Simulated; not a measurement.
hcp Os was calculated with PBE (plane waves, PAW).

A relaxed, unreconstructed slab of the (11-20) face has 20 atoms, two equal faces of 20.738 Å² each and an energy of -227680.3258 eV. A bulk cell of 4 atoms with the same orientation and in-plane k mesh has -45538.2001 eV. Energies are extrapolated to zero smearing.

Run with plane-wave cutoff 500 eV, 14×12×1 k mesh (along the axes of the cell as run), Fermi–Dirac smearing 0.1 eV, scalar-relativistic PAW data made under PBE.

Worked out: γ = (E_slab − N E_bulk per atom)/2A = [-227680.3258 − 20 × (-45538.2001/4)]/(2 × 20.738) = 0.2574 eV/Å². With 16.022 J/m² per eV/Å² this is 4.12 J/m², or 5.34 eV per surface cell and face.
